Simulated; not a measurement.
Input file:

```yaml
crystal:
  periodic: [false, false, false]
  atoms:
    - {symbol: Al, position_ang: [0.000000, 0.000000, 0.284167]}
    - {symbol: Ga, position_ang: [0.000000, 0.000000, -2.386333]}
    - {symbol: H, position_ang: [0.000000, 0.000000, 2.102167]}
basis:
  gaussian: {orbitals: 6-31G}
magnetization: {spin_polarized: false, initial_magnetization: 1}
correlation: {method: fic_mrcisd_q_relaxed, electrons: outside_noble_gas, active_space: {window: {electrons: 1, orbitals: 5}, states: [{multiplicity: 2, weights: [1, 0.5, 1, 0.5]}]}}
```

```sh
$ dft run in.yaml --threads 1 --pin off --events-out ev --progress --plain --max-ram 2393MiB
```

Output:

```
723 factors; integrals over basis functions are off by at most 9.0e-8 eV
mean field evaluation 1: about -58921.0548 eV, gradient 7.1e0 eV
mean field evaluation 2: about -58921.0713 eV, gradient 7.1e0 eV
mean field evaluation 4: about -58921.5993 eV, gradient 1.4e0 eV
mean field evaluation 8: about -58921.6181 eV, gradient 2.9e-1 eV
mean field evaluation 16: about -58921.4833 eV, gradient 2.5e0 eV
mean field evaluation 32: about -58920.7624 eV, gradient 3.9e0 eV
mean field -58921.62608281 eV, -2165.3298200307 hartree, gradient 1.5e-6 eV, S^2 0.750000; 4 other end points of the search recorded, 0 dependent functions left out
reference -58921.62608281 eV, -2165.3298200307 hartree; 23, 22 occupied and 21, 22 virtual orbitals, 723 factors
state -58921.61021307 eV, -2165.3292368283 hartree
state -58921.60968337 eV, -2165.3292173623 hartree
state -58919.29598747 eV, -2165.2441906063 hartree
state -58919.29545650 eV, -2165.2441710934 hartree
contracted CI cycle   1: correlation 0.00000000 eV, 0.0000000000 hartree, residual 7.76e0 eV
contracted CI cycle   2: correlation -2.04784581 eV, -0.0752569454 hartree, residual 1.79e0 eV
contracted CI cycle   3: correlation -2.18467547 eV, -0.0802853426 hartree, residual 6.15e-1 eV
contracted CI cycle   4: correlation -2.19906616 eV, -0.0808141907 hartree, residual 2.34e-1 eV
...
contracted CI cycle  13: correlation -2.38822295 eV, -0.0877655747 hartree, residual 3.08e-2 eV
contracted CI cycle  14: correlation -2.38826970 eV, -0.0877672926 hartree, residual 1.77e-2 eV
contracted CI cycle  15: correlation -2.38835362 eV, -0.0877703765 hartree, residual 7.95e-2 eV
contracted CI cycle  16: correlation -2.38826391 eV, -0.0877670800 hartree, residual 1.60e-2 eV
contracted CI cycle  17: correlation -2.38827090 eV, -0.0877673366 hartree, residual 6.32e-3 eV
contracted CI cycle  18: correlation -2.38827229 eV, -0.0877673880 hartree, residual 2.85e-3 eV
contracted CI cycle  19: correlation -2.38827292 eV, -0.0877674108 hartree, residual 3.98e-3 eV
contracted CI cycle  20: correlation -2.38827224 eV, -0.0877673860 hartree, residual 3.21e-3 eV
contracted CI cycle  21: correlation -2.38827243 eV, -0.0877673930 hartree, residual 9.33e-4 eV
contracted CI cycle  22: correlation -2.38827246 eV, -0.0877673940 hartree, residual 3.65e-4 eV
state -58919.29545650 eV, -2165.2441710934 hartree; corrected -58922.04806051 eV, -2165.3453274252 hartree
WARN: 1 active orbitals are nearly empty or full. The corrections depend on them more than the energy does, and are more stable in an active space without them
WARN: the results are in doubt because the states' residual is 1.9e0 eV, above 1.3e-3 eV
Total energy: -58922.98234061 eV, -2165.3796615854 hartree
In doubt: the states' residual is 1.9e0 eV, above 1.3e-3 eV
```

The run gave no result to rely on (not converged).

Ran on 1 thread of Arm Neoverse V2, shared host: 6 s wall, 0.12 GiB peak host memory.
